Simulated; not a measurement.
**One shape, several levels: C2H3Si (SMILES C#C[SiH2])**

Wanted: a comparison of 4 runs (UB3LYP/6-31G*, U-revPBE/aug-cc-pVDZ, UCAM-B3LYP/aug-cc-pVDZ, UPBE0/aug-cc-pVDZ) of C2H3Si. 

The calculation is run with an electronic-structure code.

39 further runs of the same task are left out: 39 set aside as unsound or not needed. Runs told in other sessions of the task aren't counted.

## Step 1: The system as given

C2H3Si: 6 atoms, total charge 0, spin state doublet. SMILES: `C#C[SiH2]`. The Si3–H6 distance was set to 1.929 Å, away from the relaxed value.

Bond lengths: C1–C2 1.210 Å, C2–Si3 1.803 Å, C1–H4 1.066 Å, Si3–H5 1.484 Å. Angles: C1–C2–Si3 174.9°, C2–C1–H4 179.3°, C2–Si3–H5 111.4°. A long bond or contact: Si3–H6 1.929 Å.

## Step 2: The energy at UB3LYP/6-31G(d) (Cartesian functions) (run 1)

molecule.yaml

```yaml
crystal:
  periodic: [false, false, false]
  atoms:
    - symbol: C
      position_ang: [1.290425, -1.472913, 0.225605]
    - symbol: C
      position_ang: [0.646725, -0.525113, -0.163695]
    - symbol: Si
      position_ang: [-0.173775, 0.966287, -0.758895]
    - symbol: H
      position_ang: [1.846125, -2.315013, 0.570005]
    - symbol: H
      position_ang: [-0.866875, 0.723987, -2.048195]
    - symbol: H
      position_ang: [-1.346900, 1.705600, 0.581800]
basis:
  gaussian:
    orbitals: "6-31G*"
magnetization:
  spin_polarized: true
  initial_magnetization: 1
hamiltonian:
  xc: {name: B3LYP}
accuracy: high
output: {orbitals: {seedname: orbitals}}
```

The run is started by

```sh
$ dft run molecule.yaml --threads 1 --pin off --max-ram 2610MiB --events-out events.jsonl --progress --plain --runs-dir runs
```

The program printed:

```text
Warning: RAYON_NUM_THREADS=1 ignored (pool sized by the plan → 1); use --threads N
Functional definition: B3LYP
  name "B3LYP"
  parameter a0 = 0.2
  parameter ax = 0.72
  parameter ac = 0.81
  exchange = (1 - a0 - ax)*slater_x + ax*b88_x + a0*exact_x
  correlation = (1 - ac)*vwn_rpa_c + ac*lyp_c
1128 factors; integrals over basis functions are off by at most 3.3e-9 eV
mean field evaluation 1: about -9991.5527 eV, gradient 2.9e1 eV
mean field evaluation 2: about -9980.0307 eV, gradient 4.8e1 eV
mean field evaluation 4: about -9995.7248 eV, gradient 9.6e0 eV
mean field evaluation 8: about -9996.2618 eV, gradient 2.0e-1 eV
mean field evaluation 16: about -9996.2624 eV, gradient 5.5e-4 eV
mean field evaluation 32: about -9996.2624 eV, gradient 5.0e-8 eV
mean field -9996.26240880 eV, -367.3558678135 hartree, gradient 5.0e-8 eV, S^2 0.755256; 0 other end points of the search recorded, 0 dependent functions left out
reference -9996.26244417 eV, -367.3558691133 hartree; 15, 14 occupied and 40, 41 virtual orbitals, 1128 factors
Total energy: -9996.26244417 eV, -367.3558691133 hartree
```

Wall time 2.2 s (1 thread of AMD EPYC 9R45 (Zen 5), shared host); peak memory 0.21 GiB.

## Step 3: The energy at U-revPBE/aug-cc-pVDZ (run 2)

run.yaml

```yaml
basis:
  gaussian:
    orbitals: aug-cc-pVDZ
crystal:
  periodic: [false, false, false]
  atoms:
    - {symbol: C, position_ang: [1.290425, -1.472913, 0.225605]}
    - {symbol: C, position_ang: [0.646725, -0.525113, -0.163695]}
    - {symbol: Si, position_ang: [-0.173775, 0.966287, -0.758895]}
    - {symbol: H, position_ang: [1.846125, -2.315013, 0.570005]}
    - {symbol: H, position_ang: [-0.866875, 0.723987, -2.048195]}
    - {symbol: H, position_ang: [-1.346900, 1.705600, 0.581800]}
magnetization:
  spin_polarized: true
  initial_magnetization: 1
hamiltonian:
  xc: {name: revPBE}
accuracy: high
output: {orbitals: {seedname: orbitals}}
```

The run is started by

```sh
$ dft run run.yaml --threads 1 --pin off --max-ram 2610MiB --events-out events.jsonl --progress --plain --runs-dir runs
```

The program printed:

```text
Warning: RAYON_NUM_THREADS=1 ignored (pool sized by the plan → 1); use --threads N
Functional definition: revPBE
  name "revPBE"
  parameter kappa = 1.245
  parameter beta = 0.06672455060314922
  exchange = pbe_x(kappa = kappa, mu = beta*pi^2/3)
  correlation = pbe_c(beta = beta)
1871 factors; integrals over basis functions are off by at most 3.4e-9 eV
mean field evaluation 1: about -9981.9740 eV, gradient 4.3e1 eV
mean field evaluation 2: about -9856.1318 eV, gradient 1.1e2 eV
mean field evaluation 4: about -9988.8304 eV, gradient 3.1e1 eV
mean field evaluation 8: about -9994.3659 eV, gradient 7.4e-2 eV
mean field evaluation 16: about -9994.3620 eV, gradient 1.7e-4 eV
mean field -9994.36203325 eV, -367.2860303002 hartree, gradient 4.3e-8 eV, S^2 0.754381; 0 other end points of the search recorded, 0 dependent functions left out
reference -9994.36204220 eV, -367.2860306290 hartree; 15, 14 occupied and 85, 86 virtual orbitals, 1871 factors
Total energy: -9994.36204220 eV, -367.2860306290 hartree
```

Run time: 3.3 s. Hardware: 1 thread of AMD EPYC 9R45 (Zen 5), shared host; peak memory 0.31 GiB.

Run 3 isn't shown in full; the table further down has it.

## Step 4: A single-point energy at UPBE0/aug-cc-pVDZ (run 4)

Edit molecule.yaml of step 2 so:

```diff
@@ -17,3 +17,7 @@
   gaussian:
-    orbitals: "6-31G*"
+    orbitals: aug-cc-pVDZ
+hamiltonian:
+  xc: pbe0
+accuracy: high
+output: {orbitals: {seedname: orbitals}}
 magnetization:
@@ -21,5 +25 @@
   initial_magnetization: 1
-hamiltonian:
-  xc: {name: B3LYP}
-accuracy: high
-output: {orbitals: {seedname: orbitals}}
```

The run is started by

```sh
$ dft run molecule.yaml --threads 1 --pin off --max-ram 2610MiB --events-out events.jsonl --progress --plain --runs-dir runs
```

The program printed:

```text
Warning: RAYON_NUM_THREADS=1 ignored (pool sized by the plan → 1); use --threads N
Functional definition: PBE0
  name "PBE0"
  parameter a = 0.25
  parameter kappa = 0.804
[... 1 set-up line as earlier in the session ...]
  exchange = (1 - a)*pbe_x(kappa = kappa, mu = beta*pi^2/3) + a*exact_x
[... 1 set-up line as earlier in the session ...]
1871 factors; integrals over basis functions are off by at most 3.4e-9 eV
mean field evaluation 1: about -9982.4423 eV, gradient 3.5e1 eV
mean field evaluation 2: about -9950.4495 eV, gradient 7.2e1 eV
mean field evaluation 4: about -9989.1965 eV, gradient 1.4e1 eV
mean field evaluation 8: about -9990.3078 eV, gradient 1.3e-1 eV
mean field evaluation 16: about -9990.3081 eV, gradient 5.7e-4 eV
mean field evaluation 32: about -9990.3081 eV, gradient 5.7e-8 eV
mean field -9990.30807006 eV, -367.1370499006 hartree, gradient 5.7e-8 eV, S^2 0.756928; 0 other end points of the search recorded, 0 dependent functions left out
reference -9990.30807578 eV, -367.1370501109 hartree; 15, 14 occupied and 85, 86 virtual orbitals, 1871 factors
Total energy: -9990.30807578 eV, -367.1370501109 hartree
```

Wall time 4.8 s (1 thread of AMD EPYC 9R45 (Zen 5), shared host); peak memory 0.4 GiB.

## Step 5: All runs side by side

```tsv
run	level	Cartesian functions	energy (Eh)	HOMO energy (eV)	LUMO energy (eV)	⟨S²⟩	wall time
1	UB3LYP/6-31G* (Cartesian functions)	yes	-367.355869	-5.89	-3.11	0.755	2.2 s
2	U-revPBE/aug-cc-pVDZ	no	-367.286031	-5.28	-3.72	0.754	3.3 s
3	UCAM-B3LYP/aug-cc-pVDZ	no	-367.312320	-7.49	-2.05	0.758	5.4 s
4	UPBE0/aug-cc-pVDZ	no	-367.137050	-6.34	-2.94	0.757	4.8 s
```

## Step 6: Summary of results

| quantity | value |
| --- | --- |
| run 4: total energy | -367.13705 Eh |
| run 4: HOMO energy (highest over α and β) | -6.34 eV |
| run 4: LUMO energy (lowest over α and β) | -2.94 eV |
| run 4: ⟨S²⟩ | 0.757 |

What this shows: Totals of different functionals can't be ranked against each other. All runs together took 16 s, the longest 5.4 s.
